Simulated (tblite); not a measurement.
# C2H3ClO2 (SMILES OC(O)=CCl): GFN1-xTB

Wanted: a geometry optimisation of C2H3ClO2. 

Program for the calculation: tblite 0.8.0.

20 further runs of the same task are left out: 20 set aside as unsound or not needed.

## (1) The molecule

The species is C2H3ClO2 (8 atoms), meant as a singlet with charge 0. SMILES: `OC(O)=CCl`. The shape is that of a GFN2-xTB optimisation. This is one conformer, not always the lowest. The run starts from this shape.

Bond lengths: O1–C2 1.343 Å, C2–O3 1.350 Å, C2–C4 1.333 Å, C4–Cl5 1.737 Å, O1–H6 0.967 Å, O3–H7 0.969 Å, C4–H8 1.071 Å. Angles: O1–C2–O3 113.7°, O1–C2–C4 121.8°, O3–C2–C4 124.6°, C2–C4–Cl5 119.7°, C2–O1–H6 107.8°, C2–O3–H7 109.0°, C2–C4–H8 123.8°, Cl5–C4–H8 116.5°.

## (2) A geometry optimisation at GFN1-xTB

The input, start.xyz:

```xyz
8
start geometry
O     -1.498600     0.495040    -0.500770
C     -0.245150     0.174240    -0.142220
O      0.687130     1.037480    -0.599900
C      0.019890    -0.904160     0.595880
Cl     1.661910    -1.269080     1.027460
H     -1.457030     1.305260    -1.027870
H      1.561560     0.743450    -0.303210
H     -0.729720    -1.582230     0.950620
```

The input, run.py:

```python
import json
import numpy as np
from tblite.interface import Calculator
from tblite.interface import symbols_to_numbers
from scipy.optimize import minimize

symbols = list(map(str, np.loadtxt("start.xyz", skiprows=2, usecols=0, dtype=str, ndmin=1)))
numbers = np.array(symbols_to_numbers(symbols))
positions = np.loadtxt("start.xyz", skiprows=2, usecols=(1, 2, 3), ndmin=2) / 0.529177210903

xtb = Calculator("GFN1-xTB", numbers, positions, charge=0, uhf=0)
xtb.set("verbosity", 0)
xtb.set("accuracy", 0.01)
last, frames, energies, grads = [None], [], [], []

def fun(x):
    xtb.update(x.reshape(-1, 3))
    last[0] = xtb.singlepoint(last[0])
    return float(last[0].get('energy')), last[0].get('gradient').ravel()

def show(x):
    e, g = fun(x)
    frames.append(x.reshape(-1, 3).tolist())
    energies.append(e)
    grads.append(g.reshape(-1, 3).tolist())
    print(f"{len(energies) - 1:4d} {e:16.9f} {np.abs(g).max():12.3e} {np.linalg.norm(g):12.3e}")

print("step      energy/Eh       max grad     grad norm")
show(positions.ravel())
opt = minimize(fun, positions.ravel(), jac=True, method="BFGS", callback=show, options={"gtol": 3e-05, "maxiter": 500})
print("converged:", opt.success, "-", opt.message)
fun(opt.x)
result = last[0]
final = opt.x.reshape(-1, 3)
print("final geometry (angstrom)")
for s, p in zip(symbols, final * 0.529177210903):
    print(f"{s:<2} {p[0]:12.6f} {p[1]:12.6f} {p[2]:12.6f}")
print(f"Energy: {result.get('energy') * 2625.4996:.8f} kJ/mol")
eps = np.atleast_2d(result.get("orbital-energies")) * 27.211386
occ = np.atleast_2d(result.get("orbital-occupations"))
filled = occ.sum(axis=0) if eps.shape[0] == 1 else occ[0]
homo = np.nonzero(filled > 0.5)[0].max()
print(f"HOMO {eps[0, homo]:.4f} eV")
if homo + 1 < eps.shape[1]:
    print(f"LUMO {eps[0, homo + 1]:.4f} eV, gap {eps[0, homo + 1] - eps[0, homo]:.4f} eV")
mu = result.get("dipole") * 2.541746
print(f"Dipole moment: {np.linalg.norm(mu):.4f} D, components " + " ".join(f"{c:.4f}" for c in mu))
q = result.get("charges")
print("Charges:", " ".join(f"{s}{i + 1}={c:+.4f}" for i, (s, c) in enumerate(zip(symbols, q))))
out = {k: np.asarray(result.get(k)).tolist() for k in ("energy", "gradient", "charges", "dipole", "orbital-energies", "orbital-occupations")}
out.update(symbols=symbols, positions=(positions * 0.529177210903).tolist(), final=final.tolist(), frames=frames, step_energies=energies, grads=grads, success=bool(opt.success))
json.dump(out, open("results.json", "w"))
```

On the command line:

```console
$ python run.py
```

Standard output:

```text
step      energy/Eh       max grad     grad norm
   0    -19.477762400    4.168e-03    9.714e-03
   1    -19.477819749    2.239e-03    5.094e-03
   2    -19.477847331    1.790e-03    3.392e-03
   3    -19.477864642    1.476e-03    3.049e-03
   4    -19.477880781    1.226e-03    2.737e-03
   5    -19.477891547    1.060e-03    2.291e-03
   6    -19.477899511    1.027e-03    1.999e-03
   7    -19.477906425    9.493e-04    2.041e-03
   8    -19.477914405    9.411e-04    2.201e-03
   9    -19.477922665    1.202e-03    2.153e-03
  10    -19.477929748    9.703e-04    1.843e-03
  11    -19.477934862    8.721e-04    1.525e-03
  12    -19.477938495    5.311e-04    1.362e-03
  13    -19.477941561    5.357e-04    1.333e-03
  14    -19.477944841    5.126e-04    1.372e-03
  15    -19.477948229    5.850e-04    1.304e-03
  16    -19.477950654    4.153e-04    9.294e-04
  17    -19.477951613    2.185e-04    4.786e-04
  18    -19.477951875    1.699e-04    3.103e-04
  19    -19.477952022    1.457e-04    2.978e-04
  20    -19.477952208    1.470e-04    3.263e-04
  21    -19.477952396    1.438e-04    3.241e-04
  22    -19.477952560    1.253e-04    2.937e-04
  23    -19.477952707    1.209e-04    2.826e-04
  24    -19.477952853    1.313e-04    2.699e-04
  25    -19.477952956    8.221e-05    1.876e-04
  26    -19.477952990    3.660e-05    7.435e-05
  27    -19.477952995    1.239e-05    3.045e-05
converged: True - Optimization terminated successfully.
final geometry (angstrom)
O     -1.504469     0.503487    -0.507284
C     -0.253571     0.171099    -0.142033
O      0.693973     1.027739    -0.592072
C      0.020275    -0.905204     0.595952
Cl     1.675223    -1.236728     1.008072
H     -1.464195     1.314496    -1.034324
H      1.563301     0.713318    -0.283453
H     -0.730547    -1.588207     0.955132
Energy: -51139.35779824 kJ/mol
HOMO -11.0089 eV
LUMO -6.0997 eV, gap 4.9092 eV
Dipole moment: 1.4701 D, components 0.5006 1.1822 -0.7163
Charges: O1=-0.5134 C2=+0.4602 O3=-0.5325 C4=-0.0715 Cl5=-0.1354 H6=+0.3783 H7=+0.3563 H8=+0.0580
```

Wall time 2 s (1 thread of Intel Xeon at 2.50GHz (Skylake/Cascade Lake), shared host); peak memory 0.083 GiB.

Step by step:

```csv
step,energy from the first frame kept (eV),largest force (eV/Å)
0,0.0000,0.2559
2,-0.0023,0.1083
4,-0.0032,0.0762
6,-0.0037,0.0773
8,-0.0041,0.0660
10,-0.0046,0.0503
12,-0.0048,0.0338
14,-0.0050,0.0292
16,-0.0051,0.0304
18,-0.0052,0.0104
20,-0.0052,0.0096
22,-0.0052,0.0077
24,-0.0052,0.0074
26,-0.0052,0.0025
27,-0.0052,0.0008
```

After the run. Bond lengths: O1–C2 1.345 Å, C2–O3 1.354 Å, C2–C4 1.333 Å, C4–Cl5 1.737 Å, O1–H6 0.968 Å, O3–H7 0.975 Å, C4–H8 1.077 Å. Angles: O1–C2–O3 113.8°, O1–C2–C4 122.7°, O3–C2–C4 123.4°, C2–C4–Cl5 118.7°, C2–O1–H6 108.4°, C2–O3–H7 108.3°, C2–C4–H8 123.6°, Cl5–C4–H8 117.7°.

## (3) Summary of results

Level: GFN1-xTB.

| quantity | value |
| --- | --- |
| total energy at the end | -19.47795 Eh |
| dipole moment | 1.47 D |
| HOMO energy | -11.01 eV |
| LUMO energy | -6.10 eV |
| HOMO–LUMO gap | 4.91 eV |

What this shows: At the final geometry: Bond lengths: O1–C2 1.345 Å, C2–O3 1.354 Å, C2–C4 1.333 Å, C4–Cl5 1.737 Å, O1–H6 0.968 Å, O3–H7 0.975 Å, C4–H8 1.077 Å. Angles: O1–C2–O3 113.8°, O1–C2–C4 122.7°, O3–C2–C4 123.4°, C2–C4–Cl5 118.7°, C2–O1–H6 108.4°, C2–O3–H7 108.3°, C2–C4–H8 123.6°, Cl5–C4–H8 117.7°. The optimisation took 27 steps and changed the energy by -0.005 eV. Mulliken charges run from -0.53 on O3 to +0.46 on C2.
